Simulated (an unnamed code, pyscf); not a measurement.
`[C-]#[N+][CH3]` → `[CH]1=[N][CH2]1`, a rearrangement on the singlet surface: C–H broken, C–C, C–H formed. Structures and frequencies: ωB97X-D3(BJ)/def2-SVP in PySCF. Wave-function energies: unnamed code, frozen core, RHF or UHF references. In kcal/mol, from the reactant's lowest minimum found.

```csv
level,barrier,reaction energy
PBE0-D3(BJ)/def2-TZVP,64.32,+20.14
r²SCAN/def2-TZVP,62.79,+20.96
CCSD(T)/cc-pV(D+d)Z,67.05,+25.55
CCSDT(Q)/cc-pV(D+d)Z,66.78,+25.55
CCSD(T)/cc-pV(T+d)Z,67.27,+24.56
CCSD(T)/cc-pV(Q+d)Z,67.18,+24.14
```

In cc-pV(D+d)Z, going from CCSD(T) to CCSDT(Q) shifts the barrier by -0.27 and the reaction energy by 0.00 kcal/mol. With HF in the quadruple-zeta basis and the correlation energy extrapolated as X⁻³ from X = 3, 4, CCSD(T) gives 67.21 and +23.94; adding the double-zeta shift gives ΔE‡ = 66.94 and ΔE = +23.94 kcal/mol, without core correlation, relativity or geometry relaxation at these levels. The same reactants have a lower exit, to H₃C–C≡N (barrier +38.99 kcal/mol at ωB97M-D3(BJ), against +69.84 kcal/mol here). C⁻≡N⁺–CH₃ lies 22.52 kcal/mol over its isomer H₃C–C≡N (electronic energy, ωB97M-D3(BJ)). cyclic C₂H₃N (SMILES C1=NC1) lies 47.33 kcal/mol over its isomer H₃C–C≡N (electronic energy, ωB97M-D3(BJ)). This is the saddle that the search found; another between the same sides may lie lower.
